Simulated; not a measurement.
Input file:

```yaml
crystal:
  periodic: [false, false, false]
  atoms:
    - {symbol: H, position_ang: [-2.395743, 0.047936, 0.000000]}
    - {symbol: H, position_ang: [-1.702743, 0.047936, 0.000000]}
    - {symbol: Si, position_ang: [0.128257, 0.047936, 0.000000]}
    - {symbol: H, position_ang: [0.524692, -1.431577, 0.000000]}
basis:
  gaussian: {orbitals: STO-3G, fitting: {mean_field: def2-universal-jkfit}}
magnetization: {spin_polarized: true, initial_magnetization: 1}
hamiltonian: {xc: {name: PBE0}}
correlation: {method: ccsdtq, electrons: outside_noble_gas}
```

```sh
$ dft run in.yaml --threads 1 --pin off --events-out ev --progress --plain --max-ram 2393MiB
```

Log:

```
182 factors; integrals over basis functions are off by at most 7.5e-3 eV
mean field evaluation 1: about -7825.4164 eV, gradient 5.7e0 eV
mean field evaluation 2: about -7825.4152 eV, gradient 5.7e0 eV
mean field evaluation 4: about -7825.7132 eV, gradient 2.8e-1 eV
mean field evaluation 8: about -7825.7144 eV, gradient 3.8e-3 eV
mean field evaluation 16: about -7825.7144 eV, gradient 2.3e-7 eV
mean field evaluation 32: about -7825.7144 eV, gradient 3.8e-7 eV
mean field -7825.98516993 eV, -287.5996503517 hartree, gradient 1.3e-6 eV, S^2 0.751640; 4 other end points of the search recorded, 0 dependent functions left out
5 core orbitals not correlated: weight in the atoms' cores, before any rotation towards them, 0.999 or more for the frozen orbitals, at most 0.000 for the correlated occupied ones
reference -7813.73316161 eV, -287.1493973507 hartree; 4, 3 occupied and 3, 4 virtual orbitals, 182 factors
second order -0.95371043 eV of doubles, -0.06599848 eV of singles
cycle   1  -1.33621770 eV  change   -3.2e-1 eV  update   5.1e-2
cycle   2  -1.53261907 eV  change   -2.0e-1 eV  update   2.2e-2
cycle   3  -1.53579137 eV  change   -3.2e-3 eV  update   4.4e-3
cycle   4  -1.53717936 eV  change   -1.4e-3 eV  update   1.9e-3
cycle   5  -1.53722540 eV  change   -4.6e-5 eV  update   9.7e-4
cycle   6  -1.53740554 eV  change   -1.8e-4 eV  update   4.9e-4
cycle   7  -1.53759471 eV  change   -1.9e-4 eV  update   3.4e-4
cycle   8  -1.53756580 eV  change    2.9e-5 eV  update   2.5e-4
cycle   9  -1.53749805 eV  change    6.8e-5 eV  update   1.1e-4
cycle  10  -1.53752988 eV  change   -3.2e-5 eV  update   4.2e-5
cycle  11  -1.53753629 eV  change   -6.4e-6 eV  update   1.7e-5
cycle  12  -1.53753032 eV  change    6.0e-6 eV  update   5.7e-6
cycle  13  -1.53752453 eV  change    5.8e-6 eV  update   2.7e-6
cycle  14  -1.53752559 eV  change   -1.1e-6 eV  update   1.2e-6
cycle  15  -1.53752635 eV  change   -7.6e-7 eV  update   4.7e-7
Total energy: -7815.27068796 eV, -287.2059004018 hartree
```

Ran on 1 thread of Arm Neoverse V1, shared host: 3 s wall, 0.08 GiB peak host memory.
